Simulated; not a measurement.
Reaction: C2H4O (SMILES C(=O)C) + H+ → C2H5O+ (SMILES CC=[OH+])
Each species at its own B3LYP-D3(BJ)/def2-TZVP minimum, one conformer.

Property: proton affinity (enthalpy at 298 K, B3LYP-D3(BJ) rigid-rotor harmonic-oscillator terms), positive where energy is released, in kJ/mol. Radicals and triplets start from unrestricted determinants; spin-orbit coupling is neglected. CBS(X,Y): correlation extrapolated as X^-3, Hartree-Fock from the larger set. A bracket is a step between two methods taken in the basis named. The functionals are non-relativistic, so their misses hold any scalar relativity. '+ core + X2C': CCSD(T) terms for core correlation (cc-pwCVTZ) and scalar relativity (cc-pVTZ-DK).

CCSD(T)/CBS(cc-pVTZ,cc-pVQZ) + [CCSDT(Q) - CCSD(T)]/cc-pVDZ + core + X2C gives 770.1 kJ/mol.

What does PBE/def2-TZVPD give here, and how do the other levels compare?

PBE gives 771.4 kJ/mol, 1.3 kJ/mol above it. Differences of the others: r2SCAN/def2-TZVPD 8.1; B3LYP/def2-TZVPD 3.1; CCSD(T)/CBS(cc-pVTZ,cc-pVQZ) + core + X2C 0.4 kJ/mol. Nearer than PBE: CCSD(T)/CBS(cc-pVTZ,cc-pVQZ) + core + X2C.
